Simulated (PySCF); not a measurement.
# quartet BHClO: levels of theory compared

We compute a comparison of 6 runs (U-r2SCAN/STO-6G, UPBE/STO-6G, UPBE0/STO-6G, UMP2/STO-6G, NEVPT2(5,5)/STO-6G, FCI/STO-6G) of quartet BHClO. 

Program for the calculation: PySCF 2.14.0.

6 further runs of the same task are left out: 6 set aside as unsound or not needed.

### Step 1. The molecule

BHClO: 4 atoms, total charge 0, spin state quartet. As SMILES of the parent species, `O[B]Cl`. The coordinates come from a PBE0-D4/def2-TZVP relaxation. That shape belongs to the parent species and isn't relaxed for this state.

Bond lengths: O1–B2 1.334 Å, B2–Cl3 1.740 Å, O1–H4 0.961 Å. Angles: O1–B2–Cl3 122.2°, B2–O1–H4 113.5°.

### Step 2. The energy at U-r2SCAN/STO-6G (run 1)

input.xyz

```xyz
4

O      0.545600     0.191100    -0.589300
B     -0.429900     0.065600     0.312600
Cl    -0.557200    -1.323200     1.352900
H      0.497000     1.006200    -1.096500
```

job.py

```python
from pyscf import gto, dft

mol = gto.M(
    atom='input.xyz',
    verbose=3,
    basis='sto-6g',
    max_memory=1860,
    spin=3,
)

mf = dft.UKS(mol, xc='r2scan')
mf.grids.level = 5
mf.conv_tol = 1e-10
mf.kernel()
if not mf.converged:
    mf = mf.newton().run(mf.mo_coeff, mf.mo_occ)

energy = mf.e_tot
print(f'total energy: {energy:.8f} hartree')
```

On the command line:

```bash
$ OMP_NUM_THREADS=1 python job.py
```

The program printed:

```text
WARN: HOMO 0.00465162938502273 >= LUMO -0.386369632848631

WARN: HOMO 0.15672748382727 >= LUMO -0.0296807796493457

WARN: HOMO 0.0722471222217828 >= LUMO -0.192026629103187

WARN: HOMO 0.0554135765732391 >= LUMO -0.19944507241154

WARN: HOMO 0.0539085364216364 >= LUMO -0.20446519061481

WARN: HOMO 0.0559673754503576 >= LUMO -0.207494493000968

WARN: HOMO 0.0555264492800189 >= LUMO -0.208739297446612

WARN: HOMO 0.0555696010346013 >= LUMO -0.20871833243698

WARN: HOMO 0.0555721974312879 >= LUMO -0.208660062865222

WARN: HOMO 0.0555708766605578 >= LUMO -0.208649198966851

WARN: HOMO 0.0555708373428026 >= LUMO -0.208650447784616

WARN: HOMO 0.0555712886352176 >= LUMO -0.208650003809376

converged SCF energy = -558.59083297993  <S^2> = 3.7520164  2S+1 = 4.0010081
total energy: -558.59083298 hartree
```

Run time: 6.9 s. Hardware: 1 thread of Intel Xeon Platinum 8488C (Sapphire Rapids), shared host; peak memory 0.22 GiB.

### Step 3. The energy at UPBE/STO-6G (run 2)

input.py

```python
from pyscf import gto, dft

mol = gto.M(
    atom=[
    ('O', (0.545600, 0.191100, -0.589300)),
    ('B', (-0.429900, 0.065600, 0.312600)),
    ('Cl', (-0.557200, -1.323200, 1.352900)),
    ('H', (0.497000, 1.006200, -1.096500)),
],
    max_memory=1860,
    basis='sto-6g',
    charge=0,
    verbose=4,
    spin=3,
)

calc0 = dft.UKS(mol, xc='pbe')
calc0.conv_tol = 1e-10
calc0.grids.level = 5
calc0.kernel()
if not calc0.converged:
    calc0 = calc0.newton().run(calc0.mo_coeff, calc0.mo_occ)

e_final = calc0.e_tot
print(f'total energy: {e_final:.8f} hartree')
```

On the command line:

```bash
$ OMP_NUM_THREADS=1 python input.py
```

The program printed:

```text
PySCF version 2.14.0

[... 56 lines left out ...]
[... the frontier-level lines of each cycle are left out ...]
[... 11 lines left out ...]
[... 11 lines left out ...]
[... 11 lines left out ...]
[... 11 lines left out ...]
[... 1 line left out ...]
cycle= 9 E= -558.303023780853  delta_E= -2.17e-08  |g|= 1.83e-05  |ddm|= 0.000286


cycle= 10 E= -558.30302378123  delta_E= -3.78e-10  |g|= 1.87e-06  |ddm|= 3.85e-05


cycle= 11 E= -558.303023781234  delta_E= -3.18e-12  |g|= 3.19e-08  |ddm|= 4.42e-06


Extra cycle  E= -558.303023781233  delta_E= 2.27e-13  |g|= 1.57e-07  |ddm|= 3.99e-07
converged SCF energy = -558.303023781233  <S^2> = 3.7515274  2S+1 = 4.0007636
total energy: -558.30302378 hartree
```

Run time: 4.8 s. Hardware: 1 thread of Intel Xeon Platinum 8488C (Sapphire Rapids), shared host; peak memory 0.21 GiB.

Runs 3 to 4 aren't shown in full; the table further down has their settings and results.

### Step 4. The energy at NEVPT2(5,5)/STO-6G (run 5)

calc.py

```python
import numpy
from pyscf import gto, scf, mp, mcscf, mrpt

mol = gto.M(
    atom='''
O    0.545600   0.191100  -0.589300
B   -0.429900   0.065600   0.312600
Cl  -0.557200  -1.323200   1.352900
H    0.497000   1.006200  -1.096500
''',
    spin=3,
    verbose=3,
    max_memory=1860,
    basis='sto-6g',
)

myscf = scf.ROHF(mol)
myscf.conv_tol = 1e-10
myscf.kernel()
if not myscf.converged:
    myscf = myscf.newton().run(myscf.mo_coeff, myscf.mo_occ)

pt = mp.MP2(scf.addons.convert_to_uhf(myscf)).run()
noons, natorbs = mcscf.addons.make_natural_orbitals(pt)
print('natural occupations', numpy.round(noons[:40], 4))
cas = mcscf.CASSCF(myscf, 5, 5)
cas.fix_spin_(ss=3.75)
cas.natorb = True
cas.kernel(natorbs)
e_pt2 = mrpt.NEVPT(cas).kernel()
e_final = cas.e_tot + e_pt2
print('E(%s) = %.9f' % ('NEVPT2', e_final))
```

On the command line:

```bash
$ OMP_NUM_THREADS=1 python calc.py
```

The program printed:

```text
SCF not converged.
SCF energy = -557.511018559876
converged SCF energy = -557.514316159673
E(UMP2) = -557.554478799395  E_corr = -0.0401626397216381
E(SCS-UMP2) = -557.557925534326  E_corr = -0.0436093746527464
natural occupations [2.     2.     2.     2.     2.     2.     2.     1.9997 1.9987 1.9984
 1.9978 1.995  1.9919 1.989  1.0021 1.0009 1.     0.0114 0.0091 0.0061]
CASSCF energy = -557.533909381744
CASCI E = -557.533909381744  E(CI) = -7.50258567866342  S^2 = 3.7500000
Sr    (-1)',   E = -0.00033603770960
Si    (+1)',   E = -0.00135422076538
Sijrs (0)  ,   E = -0.01147085819700
Sijr  (+1) ,   E = -0.00544750783451
Srsi  (-1) ,   E = -0.00132599722236
Srs   (-2) ,   E = -0.00012399298318
Sij   (+2) ,   E = -0.00080297680310
Sir   (0)' ,   E = -0.00759495730313
Nevpt2 Energy = -0.028456548818261
E(NEVPT2) = -557.562365931
```

Wall time 1.9 s (1 thread of Intel Xeon Platinum 8488C (Sapphire Rapids), shared host); peak memory 0.12 GiB.

### Step 5. The energy at FCI/STO-6G (run 6)

input.py

```python
from pyscf import gto, mcscf

system = gto.M(
    atom=[
    ('O', (0.545600, 0.191100, -0.589300)),
    ('B', (-0.429900, 0.065600, 0.312600)),
    ('Cl', (-0.557200, -1.323200, 1.352900)),
    ('H', (0.497000, 1.006200, -1.096500)),
],
    max_memory=1860,
    basis='sto-6g',
    spin=3,
    verbose=3,
)

mf = system.ROHF()
mf.conv_tol = 1e-10
mf.kernel()
if not mf.converged:
    mf = mf.newton().run(mf.mo_coeff, mf.mo_occ)

cas = mcscf.CASCI(mf, mf.mo_coeff.shape[-1] - 7, (system.nelec[0] - 7, system.nelec[1] - 7))  # full CI above the frozen core
cas.fix_spin_(ss=3.75)
cas.kernel()
e_final = cas.e_tot
print(f'total energy: {e_final:.8f} hartree')
```

On the command line:

```bash
$ OMP_NUM_THREADS=1 python input.py
```

The program printed:

```text
SCF not converged.
SCF energy = -557.511018559876
converged SCF energy = -557.514316159673
CASCI E = -557.575200809968  E(CI) = -60.0279785990380  S^2 = 3.7500000
total energy: -557.57520081 hartree
```

It took 8.1 s on 1 thread of Intel Xeon Platinum 8488C (Sapphire Rapids), shared host; peak memory 0.22 GiB.

### Step 6. All runs side by side

```tsv
run	level	integration grid	frozen core orbitals	energy (Eh)	dipole moment (D) of the reference	⟨S²⟩	wall time
1	U-r2SCAN/STO-6G	5	–	-558.590833	3.25	3.752	6.9 s
2	UPBE/STO-6G	5	–	-558.303024	2.92	3.752	4.8 s
3	UPBE0/STO-6G	5	–	-558.379262	3.49	3.752	4.5 s
4	UMP2/STO-6G	–	7	-557.556215	6.77	3.758	0.8 s
5	NEVPT2(5,5)/STO-6G	–	–	-557.562366	6.78	–	1.9 s
6	FCI/STO-6G	–	7	-557.575201	6.78	–	8.1 s
```

### Step 7. Results

```
                                          quantity          value
                               run 6: total energy  -557.57520 Eh
       run 6: dipole moment (Hartree–Fock density)         6.78 D
run 6: correlation energy (7 core orbitals frozen)      -60.9 mEh
```

In words: Against full CI in this basis: UMP2 +19.0 mEh. Over runs 1, 2, 3 the dipole moment (its size) runs from 2.92 D (UPBE/STO-6G) to 3.49 D (UPBE0/STO-6G). Totals of different functionals can't be ranked against each other. In runs 1, 2, 3, 4, 5, 6 the basis is minimal, so the values are rough. All runs together took 27 s, the longest 8.1 s.
